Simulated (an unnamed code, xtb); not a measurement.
One start relaxed at several levels (xtb for GFN2-xTB, else the unnamed code in def2-TZVP; correlated levels with the program's default frozen cores; the unnamed code runs unrestricted): PH2, start shape: linear.

```xyz
3

P      0.0000     0.0000     0.0000
H      0.4465     0.9464     0.9962
H     -0.4465    -0.9464    -0.9962
```
Charge 0, spin multiplicity 2.

The start has about D∞h symmetry, which a relaxation tends to keep; saddle points are then followed down their imaginary modes, and whether a run stops on one can hang on numerical noise. Bonds are judged by distance (1.2 times the sum of covalent radii, 1.32 for bridging hydrogen, 1.5 where pieces are held stiffly; atoms across a flat four-ring of two O, N, S or halogen bridges, and doubly bridged s-block atoms, are not joined).

The multiplicity alone is fixed; the levels may sit in different spatial states.

```csv
level,first stationary point,lowering from it (kcal/mol),final structure,point group,P–H bonds (Å),lowest mode (cm⁻¹),"rough cost (core-s, shared machine)"
GFN2-xTB,"saddle of order 2, 1463i, 1463i cm⁻¹",61.8,"same bonds, bent, 91°",C2v,1.392,1155,-
HF,minimum,0.0,"same bonds, bent, 94°",C2v,1.409,1223,5
MP2,minimum,0.0,"same bonds, bent, 92°",C2v,1.414,1162,10
CCSD(T),minimum,0.0,"same bonds, bent, 92°",C2v,1.422,1145,60
```

GFN2-xTB: This xTB method has no spin polarisation; the multiplicity only sets the occupations.
HF: At the end point <S²> = 0.77.
HF, MP2, CCSD(T): The run left the line of its start without a push: numerical noise or an electronic solution of lower symmetry bent it.
MP2, CCSD(T): At the end point <S²> of the reference = 0.77.
